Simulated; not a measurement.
Reaction (substitution at a C–C bond): `C=C(F)C#CC` + CH₃NH₂ → `C=C(F)NC` + `C#CC`

Program: an electronic-structure code. Geometries: PBE0-D4/def2-TZVP. ΔE: electronic, gas phase. CCSD(T)/CBS is the MP2 limit (def2-TZVPP, def2-QZVPP) plus CCSD(T) − MP2 in def2-TZVPP, frozen cores. This one scheme is used for every species. Functionals use def2-TZVPP. Each species was taken in one conformer, which may not be the lowest.

```csv
level,ΔE (eV)
ωB97M-V,0.02
HF/def2-TZVPP,0.01
HF/def2-QZVPP,0.01
CCSD/CBS(def2),0.08
```

(1) What does CCSD(T)/CBS give? (Estimate.)

Largest T1 diagnostic among the species: 0.012.

Results:

(1) Computed: +0.09 eV. The listed levels differ from it by -0.07, -0.08, -0.08, -0.01 eV.

From PBE to PBE0 (25 % exact exchange), in def2-TZVPP and without D4, ΔE moves by −0.04 eV. In def2-TZVPP, CCSD(T) changes the Hartree–Fock value by +0.08 eV (the triples alone add +0.02 eV) and MP2 changes it by +0.10 eV.

CCSD(T)/CBS has its own doubt, a few kJ/mol and more with outer-core shells, so smaller differences from it don't rank the levels.

Wall times of runs on species here (7 to 11 atoms): PBE0-D4/def2-TZVPP single point (4 runs), 0.75 to 2.6 s each; CCSD(T)/def2-TZVPP single point (4 runs), 7 s to 3.5 min each. They ran on 2 to 4 threads of Arm Neoverse V1 (where recorded). Some hosts were shared, and the program was a development build.
